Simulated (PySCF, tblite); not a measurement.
# Complex of formic acid and bromide

A gas-phase complex of formic acid and bromide; charge -1, singlet. The structure comes from a short search (6 tight-binding starts) and was relaxed by PBE0-D3(BJ)/def2-TZVPD; another way of binding may lie lower. No frequency run checks that it is a minimum.

```tsv
part	name	SMILES	atoms	charge	multiplicity
1	formic acid	O=CO	1–5	0	1
2	bromide	[Br-]	6	-1	1
```

Coordinates in Å:
```
O1      0.764   -0.286   -0.255
C2     -0.491   -0.050    0.014
O3     -1.034    1.006    0.221
H4      1.363    0.546   -0.293
H5     -1.052   -1.006    0.034
Br6     2.924    1.907   -0.470
```

Contacts between parts, classed by geometry: H4···Br6 2.079 Å (hydrogen bond, 167°).

Deforming the relaxed parts to their shape here costs 3.5 kcal/mol, which the interaction energies leave out.

Interaction energies are complex less parts, with the parts frozen as they stand in it; counterpoise-corrected, in kcal/mol (PySCF).

Task: How strongly do the parts interact, level by level?

Result: 
```tsv
level	interaction	superposition error removed
wB97M-D3(BJ)/def2-TZVPD	-20.63	-0.15
PBE0-D3(BJ)/def2-TZVPD	-22.49	-0.18
```

Task: What holds them together? Decompose the wB97M-D3(BJ)/def2-TZVPD energy: frozen parts, their antisymmetrised product, then relaxation.

Result: electrostatic -25.1, Pauli repulsion +22.4, orbital relaxation -17.1, dispersion correction -1.0 kcal/mol, which sum to the value before the counterpoise correction; the Pauli term holds the exchange-correlation of the frozen density too. Of the attraction, 58 % is electrostatic, 40 % is orbital relaxation, 2 % is dispersion correction.

The parts were also relaxed and run alone, at the levels used for the complex: shieldings by PBE0/aug-pcSseg-2; core levels by delta-SCF with SCAN, aug-pcX-2 on the ionised atom and aug-pcseg-1 elsewhere, spin-free X2C.

Task: How do these values change when the complex forms?

Result: 
| property | alone | in the complex | change |
| --- | --- | --- | --- |
| O1–H4 bond (Å) | 0.969 | 1.026 | +0.057 |
| shielding of H4 (ppm) | 25.30 | 16.33 | -8.98 |
| shielding of Br6 (ppm) | 3127.3 | 2953.0 | -174.3 |
| shielding of O1 (ppm) | 116.8 | 65.0 | -51.7 |
| O1 1s core level (eV) | 540.70 | 535.06 | -5.64 |

Density functionals tend to overstate the lengthening and the red shift of so strongly bound an X–H bond.

Shieldings and excitations lack spin-orbit coupling, which matters at and next to atoms heavier than Zn.

The 4 runs behind this took 120 s in all, one thread each of Intel Xeon Platinum 8375C on a shared host, launched as `OMP_NUM_THREADS=1 python cluster_run.py task.json out`.
